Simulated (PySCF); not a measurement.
One of the candidates below gave these computed data.

All candidates are C2H3O2 (doublet state).

- EPR couplings: largest isotropic hyperfine couplings (means over sets of like nuclei): 13C +622.6, 17O -244.5, 17O -54.5, 13C +22.1, 1H -3.9 (×3) MHz [unrestricted B3LYP/IGLO-III on C O, pcH-1 on H]
- Dipole: 2.67 D [PBE0-D3(BJ)/def2-SVP]
- Rotational structure: rotational constants A, B, C: 23.486, 6.787, 5.449 GHz [PBE0-D3(BJ)/def2-SVP]
- EPR g: 2.00140 [unrestricted B3LYP/IGLO-III on C O, pcH-1 on H, mean-field spin–orbit]

The electronic properties come from PySCF, for the isolated species, density fitting. Levels stand in brackets. Isolated species at its PBE0-D3(BJ)/def2-SVP geometry (one conformer only). Couplings of like nuclei are plain means over topologically equivalent atoms, as if these changed places fast (by rotation of a methyl-like group, say); in this geometry the members of some sets differ.

Task: Which candidate is it?
A. `O=C[CH]O` [doublet state]
B. `O=[C]CO` [doublet state]
C. `[CH2]OC=O` [doublet state]
D. `CO[C]=O` [doublet state]

Result: D. It is `CO[C]=O` [doublet state]. Numbering: `[CH3:1][O:2][C:3]=[O:4]`. By its constants the optimised geometry is an asymmetric top. The largest Mulliken spin population (0.72) sits on a carbon bonded to 2 O [C3]. The couplings belong to: 13C +622.6 MHz, carbon bonded to 2 O [C3]; 17O -244.5 MHz, oxygen bonded to 2 C [O2]; 17O -54.5 MHz, oxygen bonded to C [O4]; 13C +22.1 MHz, carbon bonded to O and 3 H [C1]; 1H -3.9 MHz, hydrogen on C1.

The others, at the same levels:
- `[CH2]OC=O` [doublet state] fails: its computed isotropic g value is 2.00284 (against 2.00140) and dipole moment is 1.62 D (against 2.67 D).
- `O=[C]CO` [doublet state] fails: its computed isotropic g value is 2.00118 (against 2.00140), rotational constant A is 21.599 GHz (against 23.486 GHz) and smallest rotational constant is 4.993 GHz (against 5.449 GHz).
- `O=C[CH]O` [doublet state] fails: its computed isotropic g value is 2.00473 (against 2.00140), rotational constant A is 21.274 GHz (against 23.486 GHz) and dipole moment is 2.03 D (against 2.67 D).

Each candidate is one conformer, not necessarily the lowest. The conformers computed, where there is a choice (atom-mapped SMILES and torsion angles):
- `[CH3:1][O:2][C:3]=[O:4]`: C1–O2–C3–O4 0°
- `[CH2:1][O:2][CH:3]=[O:4]`: C1–O2–C3–O4 0°
- `[O:1]=[C:2][CH2:3][OH:4]`: O1–C2–C3–O4 -14°, H–O4–C3–C2 44°
- `[O:1]=[CH:2][CH:3][OH:4]`: O1–C2–C3–O4 0°, H–O4–C3–C2 0°

Cost: 8 timed runs behind this (inputs of 7 atoms) took 7.5 to 18 s of wall time each (median 11 s), on one thread of Arm Neoverse V2 or Intel Xeon Platinum 8259CL (where recorded). Some hosts were shared with other jobs.
